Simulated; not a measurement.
# triplet HLi at 6 levels

Wanted: a comparison of 6 runs (UHF/3-21G, UB2PLYP/cc-pVTZ, UBHLYP/cc-pVTZ, UPBE-QIDH/cc-pVTZ, UCCSDT/cc-pVTZ, UCCSD(T)/cc-pVTZ) of triplet HLi. 

Program for the calculation: unnamed code.

### Step 1. The system as given

HLi has 2 atoms, charge 0, and is taken as a triplet. As SMILES of the parent species, `[LiH]`. The bond length is the one measured for the parent species. That shape belongs to the parent species and isn't relaxed for this state.

Bond lengths: Li1–H2 1.596 Å.

### Step 2. A single-point energy at UHF/3-21G (run 1)

The input, in.yaml:

```yaml
crystal:
  periodic: [false, false, false]
  atoms:
    - {symbol: Li, position_ang: [0.000000, 0.000000, 0.000000]}
    - {symbol: H, position_ang: [0.000000, 0.000000, 1.595700]}
basis:
  gaussian:
    orbitals: 3-21G.json
accuracy: high
output: {orbitals: {seedname: orbitals}}
hamiltonian:
  xc: hf
magnetization:
  spin_polarized: true
  initial_magnetization: 2
```

The basis set 3-21G is read from a file made from the Basis Set Exchange's data (not shown).

Command:

```sh
$ dft run in.yaml --threads 1 --pin off --max-ram 3480MiB --events-out events.jsonl --progress --plain --runs-dir runs
```

Log:

```text
Warning: RAYON_NUM_THREADS=1 ignored (pool sized by the plan → 1); use --threads N
Functional definition: HF
  name "HF"
  exchange = exact_x
  correlation = 0
204 factors; integrals over basis functions are off by at most 1.6e-9 eV
mean field evaluation 1: about -213.3175 eV, gradient 2.9e0 eV
mean field evaluation 2: about -213.3328 eV, gradient 2.9e0 eV
mean field evaluation 4: about -213.4770 eV, gradient 2.0e-1 eV
mean field evaluation 8: about -213.4792 eV, gradient 2.5e-6 eV
mean field evaluation 16: about -213.0578 eV, gradient 1.1e0 eV
mean field -213.47915008 eV, -7.8452140642 hartree, gradient 1.6e-8 eV, S^2 2.000004; 0 other end points of the search recorded, 0 dependent functions left out
reference -213.47915008 eV, -7.8452140642 hartree; 3, 1 occupied and 8, 10 virtual orbitals, 204 factors
Total energy: -213.47915008 eV, -7.8452140642 hartree
```

Run time: 2.4 s. Hardware: 1 thread of Intel Xeon Platinum 8488C (Sapphire Rapids), shared host.

### Step 3. A single-point energy at UB2PLYP/cc-pVTZ (run 2)

The input, job.yaml:

```yaml
crystal:
  periodic: [false, false, false]
  atoms:
    - {symbol: Li, position_ang: [0.000000, 0.000000, 0.000000]}
    - {symbol: H, position_ang: [0.000000, 0.000000, 1.595700]}
basis:
  gaussian:
    orbitals: cc-pVTZ
magnetization:
  spin_polarized: true
  initial_magnetization: 2
hamiltonian:
  xc: {name: B2PLYP}
correlation:
  frozen_orbitals: {H: 0, Li: 0}
accuracy: high
output:
  orbitals: {seedname: orbitals}
```

Command:

```sh
$ dft run job.yaml --threads 1 --pin off --max-ram 3480MiB --events-out events.jsonl --progress --plain --runs-dir runs
```

Log:

```text
Warning: RAYON_NUM_THREADS=1 ignored (pool sized by the plan → 1); use --threads N
Functional definition: B2PLYP
  name "B2PLYP"
  parameter a = 0.53
  parameter c = 0.27
  exchange = (1 - a)*b88_x + a*exact_x
  correlation = (1 - c)*lyp_c + c*(mp2_os + mp2_ss)
540 factors; integrals over basis functions are off by at most 2.9e-9 eV
mean field evaluation 1: about -215.9102 eV, gradient 2.4e0 eV
mean field evaluation 2: about -215.9091 eV, gradient 2.4e0 eV
mean field evaluation 4: about -216.0085 eV, gradient 6.5e-2 eV
mean field evaluation 8: about -216.0087 eV, gradient 2.0e-3 eV
mean field evaluation 16: about -216.0087 eV, gradient 1.2e-7 eV
mean field -216.00868346 eV, -7.9381727012 hartree, gradient 2.3e-8 eV, S^2 2.000019; 2 other end points of the search recorded, 0 dependent functions left out
reference -216.00872244 eV, -7.9381741337 hartree; 3, 1 occupied and 41, 43 virtual orbitals, 540 factors
second order -0.39408675 eV of doubles, -0.00000000 eV of singles
Total energy: -216.11512586 eV, -7.9420843874 hartree
```

Run time: 1.4 s. Hardware: 1 thread of Intel Xeon Platinum 8488C (Sapphire Rapids), shared host; peak memory 0.13 GiB.

Runs 3 to 4 aren't shown in full; the table further down has their settings and results.

### Step 4. The energy at UCCSDT/cc-pVTZ (run 5)

The input, run.yaml:

```yaml
crystal:
  periodic: [false, false, false]
  atoms:
    - {symbol: Li, position_ang: [0.000000, 0.000000, 0.000000]}
    - {symbol: H, position_ang: [0.000000, 0.000000, 1.595700]}
basis:
  gaussian: {orbitals: cc-pVTZ}
correlation: {method: ccsdt, frozen_orbitals: {H: 0, Li: 0}}
magnetization: {spin_polarized: true, initial_magnetization: 2}
accuracy: high
scf: {omitted_lower_state_checks: [cluster_reference, increment]}
```

Command:

```sh
$ dft run run.yaml --threads 1 --pin off --max-ram 3480MiB --events-out events.jsonl --progress --plain --runs-dir runs
```

Log (excerpt; [...] marks lines left out):

```text
Warning: RAYON_NUM_THREADS=1 ignored (pool sized by the plan → 1); use --threads N
[... 2 set-up lines as earlier in the session ...]
[...]
540 factors; integrals over basis functions are off by at most 2.9e-9 eV
[...]
mean field -215.04001314 eV, -7.9025747234 hartree, gradient 9.7e-9 eV, S^2 2.000013; 2 other end points of the search recorded, 0 dependent functions left out
reference -215.04001314 eV, -7.9025747234 hartree; 3, 1 occupied and 41, 43 virtual orbitals, 540 factors
second order -0.34560177 eV of doubles, -0.00000000 eV of singles
cycle   1  -0.40217017 eV  change   -5.7e-2 eV  update   1.1e-2
[...]
cycle  16  -0.41924316 eV  change  -8.5e-11 eV  update  2.2e-10
Total energy: -215.45925630 eV, -7.9179816254 hartree
Checks for a lower state left out: cluster_reference, increment
```

Wall time 2.7 s (1 thread of Intel Xeon Platinum 8488C (Sapphire Rapids), shared host); peak memory 0.19 GiB.

### Step 5. A single-point energy at UCCSD(T)/cc-pVTZ (run 6)

The input, input.yaml:

```yaml
crystal:
  periodic: [false, false, false]
  atoms:
    - {symbol: Li, position_ang: [0.000000, 0.000000, 0.000000]}
    - {symbol: H, position_ang: [0.000000, 0.000000, 1.595700]}
basis:
  gaussian: {orbitals: cc-pVTZ}
magnetization: {spin_polarized: true, initial_magnetization: 2}
correlation: {method: ccsd_t, frozen_orbitals: {H: 0, Li: 0}}
accuracy: high
scf: {omitted_lower_state_checks: [cluster_reference, increment]}
```

Command:

```sh
$ dft run input.yaml --threads 1 --pin off --max-ram 3480MiB --events-out events.jsonl --progress --plain --runs-dir runs
```

Log (excerpt; [...] marks lines left out):

```text
Warning: RAYON_NUM_THREADS=1 ignored (pool sized by the plan → 1); use --threads N
[... 2 set-up lines as earlier in the session ...]
[...]
540 factors; integrals over basis functions are off by at most 2.9e-9 eV
[...]
mean field -215.04001314 eV, -7.9025747234 hartree, gradient 9.7e-9 eV, S^2 2.000013; 2 other end points of the search recorded, 0 dependent functions left out
reference -215.04001314 eV, -7.9025747234 hartree; 3, 1 occupied and 41, 43 virtual orbitals, 540 factors
second order -0.34560177 eV of doubles, -0.00000000 eV of singles
cycle   1  -0.40217015 eV  change   -5.7e-2 eV  update   1.1e-2
[...]
cycle  17  -0.41848903 eV  change   1.5e-10 eV  update  2.1e-10
perturbative correction -0.00062622 eV, -0.0000230130 hartree
Total energy: -215.45912838 eV, -7.9179769246 hartree
Checks for a lower state left out: cluster_reference, increment
```

It took 1 s on 1 thread of Intel Xeon Platinum 8488C (Sapphire Rapids), shared host; peak memory 0.16 GiB.

### Step 6. The series

| run | level | frozen core orbitals | energy (Eh) | HOMO energy (eV) | ⟨S²⟩ | wall time |
| --- | --- | --- | --- | --- | --- | --- |
| 1 | UHF/3-21G | – | -7.845214 | -4.75 | 2.000 | 2.4 s |
| 2 | UB2PLYP/cc-pVTZ | 0 | -7.942084 | -3.62 | 2.000 | 1.4 s |
| 3 | UBHLYP/cc-pVTZ | – | -7.952877 | -3.56 | 2.000 | 1.2 s |
| 4 | UPBE-QIDH/cc-pVTZ | 0 | -7.936995 | -4.16 | 2.000 | 1.3 s |
| 5 | UCCSDT/cc-pVTZ | 0 | -7.917982 | – | 2.000 | 2.7 s |
| 6 | UCCSD(T)/cc-pVTZ | 0 | -7.917977 | – | 2.000 | 1 s |

### Step 7. What came out

| quantity | value |
| --- | --- |
| run 6: total energy | -7.91798 Eh |
| run 6: correlation energy | -15.4 mEh |
| run 6: (T) correction | -0.02 mEh |
| run 6: ⟨S²⟩ | 2.000 |
| run 6: T1 diagnostic | 0.003 |

Totals of different functionals can't be ranked against each other. All runs together took 10 s, the longest 2.7 s.
